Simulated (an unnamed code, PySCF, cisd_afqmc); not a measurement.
Species: CF4, charge 0, singlet. CF4 (SMILES FC(F)(F)F).
B3LYP-D3(BJ)/def2-TZVP minimum from the unnamed code:
```
C
F 1 1.3260
F 1 1.3260 2 109.47
F 1 1.3260 2 109.47 3 120.00
F 1 1.3260 2 109.47 4 120.00
```

Wanted: enthalpy of formation at 298 K (by atomisation, with ideal-gas terms from PySCF's Hessian at B3LYP-D3(BJ)/def2-TZVP and the atoms' measured values of the G2/97 table; no spin-orbit terms), in kcal/mol. Open shells are spin-unrestricted; no spin-orbit coupling. Correlated methods leave the cores frozen. Rows without X2C or -DK are non-relativistic. AFQMC is phaseless with a CISD trial state; ± is one standard error, without the phaseless bias. Outlying blocks are dropped, and bars are widened where a walk drifts. Over all cases where full CI ran beside it in this data, AFQMC minus full CI had a median of +0.1 mEh and passed +0.4 mEh in a tenth of the cases. CBS(X,Y): correlation extrapolated as X^-3, Hartree-Fock from the larger set (Q,5: extrapolated as (X+1)exp(-9√X)). A bracket is a step between two methods taken in the basis named. Functionals run without relativity, which enters their misses. 'core' is core correlation in cc-pwCVTZ, 'X2C' scalar relativity in cc-pVTZ-DK, both at CCSD(T).

Measured: -223.1 kcal/mol, -933.4 kJ/mol (Active Thermochemical Tables 1.112 (ions: stationary electron), as tabulated in the package chemicals); atomic spin-orbit terms, which the calculations lack, would raise the computed values.

| level | program | enthalpy of formation at 298 K (kcal/mol) | error against that value |
|---|---|---|---|
| HF/cc-pVQZ | unnamed code | -60.7 | 162.4 |
| B3LYP/def2-TZVPD | unnamed code | -214.5 | 8.6 |
| r2SCANh/def2-TZVPD | unnamed code | -220.2 | 2.9 |
| CCSD(T)/CBS(cc-pVTZ,cc-pVQZ) + core + X2C | unnamed code | -225.0 | -1.9 |
| CCSDT(Q)/cc-pVDZ | unnamed code | -180.6 | 42.5 |
| AFQMC/CISD/cc-pVTZ | cisd_afqmc | -210.9 ± 0.3 | 12.2 |
| CCSD(T)/CBS(cc-pVQZ,cc-pV5Z) + [AFQMC/CISD - CCSD(T)]/cc-pVTZ + core + X2C | unnamed code + cisd_afqmc | -225.7 ± 0.3 | -2.6 |
| CCSD(T)/CBS(cc-pVQZ,cc-pV5Z) + [CCSDT(Q) - CCSD(T)]/cc-pVDZ + core + X2C | unnamed code | -226.1 | -3.0 |

The highest levels lie below the measured value. Part of this gap comes from the missing spin-orbit terms of the atoms, mostly those of the four fluorines.
